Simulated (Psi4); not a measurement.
# TPSS/6-31G(d) (spherical functions) run of C3H4F2 (SMILES C/C(F)=C\F), part 2 of 2

Psi4 1.11. The steps go on from the part before.

## 3. The doublet cation

File c3h4f2.json:

```json
{
 "schema_name": "qcschema_input",
 "schema_version": 1,
 "molecule": {
  "schema_name": "qcschema_molecule",
  "schema_version": 2,
  "symbols": ["C", "C", "F", "C", "F", "H", "H", "H", "H"],
  "geometry": [-0.1579811, -1.71133598, -1.33622534, 0.87607703, 0.36622892, 0.20957063, 3.40887696, 0.57939003, 0.1269896, -0.36055974, 2.0065112, 1.63404618, -2.88353309, 1.92411914, 1.81942831, -2.20890087, -1.76519317, -1.17786629, 0.61283818, -3.5237723, -0.7120488, 0.35715824, -1.45527809, -3.32081572, 0.52326516, 3.49202491, 2.7247961],
  "molecular_charge": 1,
  "molecular_multiplicity": 2,
  "fix_symmetry": "c1",
  "fix_com": true,
  "fix_orientation": true
 },
 "driver": "gradient",
 "model": {
  "method": "tpss",
  "basis": "6-31G*"
 },
 "keywords": {
  "reference": "uks",
  "puream": true,
  "e_convergence": 1e-09,
  "d_convergence": 1e-08,
  "scf_type": "pk",
  "dft_radial_points": 99,
  "dft_spherical_points": 590,
  "maxiter": 100
 }
}
```

The run is started by

```
$ psi4 --qcschema c3h4f2.json -n 1 --memory 2200MB
```

stdout:

```text
Psi4 1.11 release

gradient() will perform analytic gradient computation.

   => Loading Basis Set <=

    Name: 6-31G*
    Role: ORBITAL
    Keyword: BASIS

         ---------------------------------------------------------
                                   SCF
                              UKS Reference
                        1 Threads,   2098 MiB Core
         ---------------------------------------------------------

  ==> Geometry <==

    Molecular point group: c1
    Full point group: C1

    Geometry (in Bohr), charge = 1, multiplicity = 2:

       Center              X                  Y                   Z               Mass
    ------------   -----------------  -----------------  -----------------  -----------------
         C           -0.157981100000    -1.711335980000    -1.336225340000    12.000000000000
         C            0.876077030000     0.366228920000     0.209570630000    12.000000000000
         F            3.408876960000     0.579390030000     0.126989600000    18.998403162730
         C           -0.360559740000     2.006511200000     1.634046180000    12.000000000000
         F           -2.883533090000     1.924119140000     1.819428310000    18.998403162730
         H           -2.208900870000    -1.765193170000    -1.177866290000     1.007825032230
         H            0.612838180000    -3.523772300000    -0.712048800000     1.007825032230
         H            0.357158240000    -1.455278090000    -3.320815720000     1.007825032230
         H            0.523265160000     3.492024910000     2.724796100000     1.007825032230

  Running in c1 symmetry.

  Rotational constants: A =      0.24107  B =      0.12516  C =      0.08368 [cm^-1]
  Rotational constants: A =   7227.19643  B =   3752.30757  C =   2508.52220 [MHz]
  Nuclear repulsion =  172.975178916592711

  Charge       = 1
  Multiplicity = 2
  Electrons    = 39
  Nalpha       = 20
  Nbeta        = 19

  ==> Algorithm <==

  SCF Algorithm Type is PK.
  DIIS enabled.
  MOM disabled.
  Fractional occupation disabled.
  Guess Type is SAD.
  Energy threshold   = 1.00e-09
  Density threshold  = 1.00e-08
  Integral threshold = 1.00e-12

  ==> Primary Basis <==

  Basis Set: 6-31G*
    Blend: 6-31G*
    Number of shells: 38
    Number of basis functions: 78
    Number of Cartesian functions: 83
    Spherical Harmonics?: true
    Max angular momentum: 2

  ==> DFT Potential <==

   => LibXC <=

    Version 7.1.2

   => Composite Functional: TPSS <=

    TPSS Meta-GGA XC Functional

    Deriv               =              1
    GGA                 =           TRUE
    Meta                =           TRUE

    Exchange Hybrid     =          FALSE
    MP2 Hybrid          =          FALSE

   => Exchange Functionals <=

    1.0000   XC_MGGA_X_TPSS

   => Correlation Functionals <=

    1.0000   XC_MGGA_C_TPSS

   => LibXC Density Thresholds  <==

    XC_MGGA_C_TPSS:  1.00E-15
    XC_MGGA_X_TPSS:  1.00E-15

   => Molecular Quadrature <=

    Radial Scheme          =       TREUTLER
    Pruning Scheme         =           NONE
    Nuclear Scheme         =       TREUTLER

    Blocking Scheme        =         OCTREE
    BS radius alpha        =              1
    Pruning alpha          =              1
    Radial Points          =             99
    Spherical Points       =            590
    Total Points           =         494516
    Total Blocks           =           3561
    Max Points             =            256
    Max Functions          =             77
    Weights Tolerance      =       1.00E-15

  ==> Integral Setup <==

  Using in-core PK algorithm.
   Calculation information:
      Number of atoms:                   9
      Number of AO shells:              38
      Number of primitives:             91
      Number of atomic orbitals:        83
      Number of basis functions:        78

      Integral cutoff                 1.00e-12
      Number of threads:                 1

  Performing in-core PK
  Using 9495642 doubles for integral storage.
  We computed 255762 shell quartets total.
  Whereas there are 274911 unique shell quartets.

  ==> DiskJK: Disk-Based J/K Matrices <==

    J tasked:                  Yes
    K tasked:                   No
    wK tasked:                  No
    Memory [MiB]:              282
    Schwarz Cutoff:          1E-12

  Cached 50.0% of DFT collocation blocks in 1.142 [GiB].

  Minimum eigenvalue in the overlap matrix is 3.2521214371E-03.
  Reciprocal condition number of the overlap matrix is 6.7940220351E-04.
    Using symmetric orthogonalization.

  ==> Pre-Iterations <==

  SCF Guess: Superposition of Atomic Densities via on-the-fly atomic UHF (no occupation information).

   -------------------------
    Irrep   Nso     Nmo
   -------------------------
     A         78      78
   -------------------------
    Total      78      78
   -------------------------

  ==> Iterations <==

                        Total Energy        Delta E     RMS |[F,P]|

   @UKS iter SAD:  -315.99800710197246   -3.15998e+02   0.00000e+00
   @UKS iter   1:  -315.90633010028085    9.16770e-02   7.08676e-03 ADIIS/DIIS
   @UKS iter   2:  -315.71218007540296    1.94150e-01   9.97757e-03 ADIIS/DIIS
   @UKS iter   3:  -316.04738668223598   -3.35207e-01   2.66926e-03 ADIIS/DIIS
   @UKS iter   4:  -316.06254263926087   -1.51560e-02   9.77129e-04 ADIIS/DIIS
   @UKS iter   5:  -316.06404316864803   -1.50053e-03   4.81165e-04 ADIIS/DIIS
   @UKS iter   6:  -316.06468492987767   -6.41761e-04   8.92834e-05 DIIS
   @UKS iter   7:  -316.06469479648672   -9.86661e-06   7.48646e-05 DIIS
   @UKS iter   8:  -316.06470807171888   -1.32752e-05   1.08097e-05 DIIS
   @UKS iter   9:  -316.06470841462118   -3.42902e-07   7.95750e-06 DIIS
   @UKS iter  10:  -316.06470861136438   -1.96743e-07   2.10203e-06 DIIS
   @UKS iter  11:  -316.06470862816229   -1.67979e-08   4.39901e-07 DIIS
   @UKS iter  12:  -316.06470862900807   -8.45773e-10   8.14376e-08 DIIS
   @UKS iter  13:  -316.06470862903876   -3.06954e-11   2.13881e-08 DIIS
   @UKS iter  14:  -316.06470862904030   -1.53477e-12   6.63344e-09 DIIS
  Energy and wave function converged.

  ==> Post-Iterations <==

   Electrons on quadrature grid:
      Nalpha   =   20.0000000793 ; deviation = 7.926e-08
      Nbeta    =   19.0000001609 ; deviation = 1.609e-07
      Ntotal   =   39.0000002402 ; deviation = 2.402e-07

   @Spin Contamination Metric:   1.925982147E-03
   @S^2 Expected:                7.500000000E-01
   @S^2 Observed:                7.519259821E-01
   @S   Expected:                5.000000000E-01
   @S   Observed:                5.000000000E-01

    Orbital Energies [Eh]
    ---------------------

    Alpha Occupied:

       1A    -24.731678     2A    -24.720838     3A    -10.394548
       4A    -10.388813     5A    -10.232915     6A     -1.432943
       7A     -1.422799     8A     -1.037217     9A     -0.923380
      10A     -0.810746    11A     -0.768338    12A     -0.742760
      13A     -0.715636    14A     -0.671821    15A     -0.670879
      16A     -0.616172    17A     -0.605922    18A     -0.596654
      19A     -0.574930    20A     -0.512875

    Alpha Virtual:

      21A     -0.299684    22A     -0.218037    23A     -0.115688
      24A     -0.094536    25A     -0.064444    26A     -0.047378
      27A     -0.044757    28A      0.033905    29A      0.103333
      30A      0.221659    31A      0.229069    32A      0.287442
      33A      0.291417    34A      0.313592    35A      0.337179
      36A      0.393877    37A      0.425849    38A      0.489297
      39A      0.579053    40A      0.632629    41A      0.653069
      42A      0.711344    43A      0.728395    44A      0.774160
      45A      0.892956    46A      0.923761    47A      0.924565
      48A      1.001529    49A      1.016982    50A      1.018526
      51A      1.102865    52A      1.129659    53A      1.143681
      54A      1.211257    55A      1.421821    56A      1.431544
      57A      1.467198    58A      1.482500    59A      1.529017
      60A      1.529263    61A      1.623557    62A      1.658076
      63A      1.664335    64A      1.700980    65A      1.726129
      66A      1.878190    67A      1.883767    68A      1.921233
      69A      1.989402    70A      2.016223    71A      2.141246
      72A      2.198385    73A      2.212185    74A      2.257381
      75A      2.545375    76A      2.624901    77A      2.766927
      78A      2.913315

    Beta Occupied:

       1A    -24.726663     2A    -24.716838     3A    -10.389443
       4A    -10.380943     5A    -10.232895     6A     -1.423897
       7A     -1.415521     8A     -1.017970     9A     -0.916719
      10A     -0.803790    11A     -0.763465    12A     -0.737790
      13A     -0.686082    14A     -0.667503    15A     -0.649832
      16A     -0.612148    17A     -0.596153    18A     -0.594289
      19A     -0.572647

    Beta Virtual:

      20A     -0.464231    21A     -0.252190    22A     -0.204772
      23A     -0.102846    24A     -0.089302    25A     -0.059497
      26A     -0.040143    27A     -0.039454    28A      0.040394
      29A      0.117581    30A      0.239387    31A      0.249272
      32A      0.295801    33A      0.303423    34A      0.318838
      35A      0.357661    36A      0.405934    37A      0.430000
      38A      0.496829    39A      0.597372    40A      0.639208
      41A      0.657299    42A      0.716264    43A      0.735710
      44A      0.791407    45A      0.914348    46A      0.928879
      47A      0.943224    48A      1.004937    49A      1.026947
      50A      1.041784    51A      1.106495    52A      1.147286
      53A      1.148465    54A      1.229749    55A      1.426812
      56A      1.446694    57A      1.481283    58A      1.493464
      59A      1.535576    60A      1.542644    61A      1.632388
      62A      1.673510    63A      1.684355    64A      1.720937
      65A      1.743533    66A      1.894702    67A      1.896186
      68A      1.935299    69A      1.993241    70A      2.029587
      71A      2.163650    72A      2.213704    73A      2.237509
      74A      2.286884    75A      2.558199    76A      2.644840
      77A      2.779208    78A      2.931949

    Final Occupation by Irrep:
              A
    DOCC [    19 ]
    SOCC [     1 ]
    NA   [    20 ]
    NB   [    19 ]

  @UKS Final Energy:  -316.06470862904030

   => Energetics <=

    Nuclear Repulsion Energy =            172.9751789165927107
    One-Electron Energy =                -767.3152957605384472
    Two-Electron Energy =                 316.6637175503234403
    DFT Exchange-Correlation Energy =     -38.3883093354180289
    Empirical Dispersion Energy =           0.0000000000000000
    VV10 Nonlocal Energy =                  0.0000000000000000
    Total Energy =                       -316.0647086290402967

  UHF NO Occupations:
  HONO-2 :   18  A 1.9997591
  HONO-1 :   19  A 1.9996693
  HONO-0 :   20  A 1.0000000
  LUNO+0 :   21  A 0.0003307
  LUNO+1 :   22  A 0.0002409
  LUNO+2 :   23  A 0.0001430
  LUNO+3 :   24  A 0.0000984

Computation Completed

Properties will be evaluated at   0.000000,   0.000000,   0.000000 [a0]

Properties computed using the SCF density matrix

 Multipole Moments:

 ------------------------------------------------------------------------------------
     Multipole            Electronic (a.u.)      Nuclear  (a.u.)        Total (a.u.)
 ------------------------------------------------------------------------------------

 L = 1.  Multiply by 2.5417464519 to convert [e a0] to [Debye]
 Dipole X            :         -6.0345537            6.1576727            0.1231190
 Dipole Y            :        -22.7292120           23.2477887            0.5185767
 Dipole Z            :        -17.6707908           18.0761753            0.4053845
 Magnitude           :                                                    0.6696393

 ------------------------------------------------------------------------------------

	total time  =         46 seconds =       0.77 minutes

         ------------------------------------------------------------
                                   SCF GRAD
         ------------------------------------------------------------

  ==> Geometry <==

    Molecular point group: c1
    Full point group: C1

    Geometry (in Bohr), charge = 1, multiplicity = 2:

       Center              X                  Y                   Z               Mass
    ------------   -----------------  -----------------  -----------------  -----------------
         C           -0.157981100000    -1.711335980000    -1.336225340000    12.000000000000
         C            0.876077030000     0.366228920000     0.209570630000    12.000000000000
         F            3.408876960000     0.579390030000     0.126989600000    18.998403162730
         C           -0.360559740000     2.006511200000     1.634046180000    12.000000000000
         F           -2.883533090000     1.924119140000     1.819428310000    18.998403162730
         H           -2.208900870000    -1.765193170000    -1.177866290000     1.007825032230
         H            0.612838180000    -3.523772300000    -0.712048800000     1.007825032230
         H            0.357158240000    -1.455278090000    -3.320815720000     1.007825032230
         H            0.523265160000     3.492024910000     2.724796100000     1.007825032230

  Nuclear repulsion =  172.975178916592711

  ==> Basis Set <==

  Basis Set: 6-31G*
    Blend: 6-31G*
    Number of shells: 38
    Number of basis functions: 78
    Number of Cartesian functions: 83
    Spherical Harmonics?: true
    Max angular momentum: 2

  ==> DirectJKGrad: Integral-Direct SCF Gradients <==

    Gradient:                    1
    J tasked:                  Yes
    K tasked:                   No
    wK tasked:                  No
    Integrals threads:           1
    Schwarz Cutoff:          1E-12

  ==> DFT Potential <==

   => LibXC <=

    Version 7.1.2

   => Composite Functional: TPSS <=

    TPSS Meta-GGA XC Functional

    Deriv               =              1
    GGA                 =           TRUE
    Meta                =           TRUE

    Exchange Hybrid     =          FALSE
    MP2 Hybrid          =          FALSE

   => Exchange Functionals <=

    1.0000   XC_MGGA_X_TPSS

   => Correlation Functionals <=

    1.0000   XC_MGGA_C_TPSS

   => LibXC Density Thresholds  <==

    XC_MGGA_C_TPSS:  1.00E-15
    XC_MGGA_X_TPSS:  1.00E-15

   => Molecular Quadrature <=

    Radial Scheme          =       TREUTLER
    Pruning Scheme         =           NONE
    Nuclear Scheme         =       TREUTLER

    Blocking Scheme        =         OCTREE
    BS radius alpha        =              1
    Pruning alpha          =              1
    Radial Points          =             99
    Spherical Points       =            590
    Total Points           =         494516
    Total Blocks           =           3561
    Max Points             =            256
    Max Functions          =             77
    Weights Tolerance      =       1.00E-15

  -Total Gradient:
     Atom            X                  Y                   Z
    ------   -----------------  -----------------  -----------------
       1        0.011532418331    -0.009426402649    -0.008502146118
       2       -0.065925398275     0.079129864416     0.069334617117
       3        0.027246172315    -0.007050820340    -0.008306144122
       4        0.067905274744    -0.066584260776    -0.059577035175
       5       -0.033106101286     0.003471419764     0.006043790726
       6        0.004243010457     0.001168901594     0.000497239980
       7       -0.005542836387     0.004839960682    -0.001166183218
       8       -0.004862464128    -0.000514978814     0.005525130136
       9       -0.001480326555    -0.004973630914    -0.003802614885

	total time  =          5 seconds =       0.08 minutes

    Psi4 run time: 0:00:50.70
```

The result, in JSON:

```text
{
 "driver": "gradient",
 "model": {
  "method": "tpss",
  "basis": "6-31G*"
 },
 "success": true,
 "return_result": [0.011532418331189634, -0.009426402648773693, -0.008502146118445218, -0.06592539827454749, 0.079129864415975, 0.06933461711659039, 0.027246172314720263, -0.007050820340270641, -0.008306144122130269, 0.06790527474360177, -0.06658426077600708, -0.05957703517471799, -0.03310610128585467, 0.0034714197641542294, 0.006043790726073556, 0.00424301045651182, 0.0011689015943116762, 0.000497239979717989, -0.005542836386951272, 0.004839960682370165, -0.0011661832178409132, -0.004862464128260878, -0.0005149788137653218, 0.005525130136347117, -0.0014803265551994044, -0.0049736309140737955, -0.003802614885213579],
 "properties": {
  "calcinfo_nbasis": 78,
  "calcinfo_nmo": 78,
  "calcinfo_nalpha": 20,
  "calcinfo_nbeta": 19,
  "calcinfo_natom": 9,
  "nuclear_repulsion_energy": 172.9751789165927,
  "return_energy": -316.0647086290403,
  "return_gradient": [0.011532418331189634, -0.009426402648773693, -0.008502146118445218, -0.06592539827454749, 0.079129864415975, 0.06933461711659039, 0.027246172314720263, -0.007050820340270641, -0.008306144122130269, 0.06790527474360177, -0.06658426077600708, -0.05957703517471799, -0.03310610128585467, 0.0034714197641542294, 0.006043790726073556, 0.00424301045651182, 0.0011689015943116762, 0.000497239979717989, -0.005542836386951272, 0.004839960682370165, -0.0011661832178409132, -0.004862464128260878, -0.0005149788137653218, 0.005525130136347117, -0.0014803265551994044, -0.0049736309140737955, -0.003802614885213579],
  "scf_one_electron_energy": -767.3152957605384,
  "scf_two_electron_energy": 316.66371755032344,
  "scf_xc_energy": -38.38830933541803,
  "scf_dipole_moment": [0.12311895657323557, 0.5185767487631452, 0.4053845285035784],
  "scf_total_energy": -316.0647086290403,
  "scf_total_gradient": [0.011532418331189634, -0.009426402648773693, -0.008502146118445218, -0.06592539827454749, 0.079129864415975, 0.06933461711659039, 0.027246172314720263, -0.007050820340270641, -0.008306144122130269, 0.06790527474360177, -0.06658426077600708, -0.05957703517471799, -0.03310610128585467, 0.0034714197641542294, 0.006043790726073556, 0.00424301045651182, 0.0011689015943116762, 0.000497239979717989, -0.005542836386951272, 0.004839960682370165, -0.0011661832178409132, -0.004862464128260878, -0.0005149788137653218, 0.005525130136347117, -0.0014803265551994044, -0.0049736309140737955, -0.003802614885213579],
  "scf_iterations": 14
 }
}
```

It took 52 s on 1 thread of Intel Xeon 6975P-C (Granite Rapids), shared host; peak memory 1.5 GiB.

## 4. Summary of results

This closing draws on all 2 parts.

At TPSS/6-31G* (spherical functions):

```
                                          quantity          value
                      singlet C3H4F2: total energy  -316.39753 Eh
                     singlet C3H4F2: dipole moment         0.57 D
                       singlet C3H4F2: HOMO energy       -5.42 eV
                       singlet C3H4F2: LUMO energy        0.26 eV
                     singlet C3H4F2: HOMO–LUMO gap        5.67 eV
          singlet C3H4F2: largest force on an atom     0.960 eV/Å
                      doublet cation: total energy  -316.06471 Eh
doublet cation: HOMO energy (highest over α and β)      -13.96 eV
 doublet cation: LUMO energy (lowest over α and β)      -12.63 eV
                              doublet cation: ⟨S²⟩          0.752
          doublet cation: largest force on an atom     6.384 eV/Å
vertical ionisation energy (to the doublet cation)       9.057 eV
```

What this shows: The vertical ionisation energy comes to 9.06 eV (209 kcal/mol). The largest force (singlet C3H4F2) is 0.96 eV/Å: the shape isn't a stationary point for this species at this level. The negative HOMO energy of the first species, 5.42 eV, lies 3.64 eV below that difference. Mulliken charges (singlet C3H4F2) run from -0.56 on C1 to +0.37 on C2.
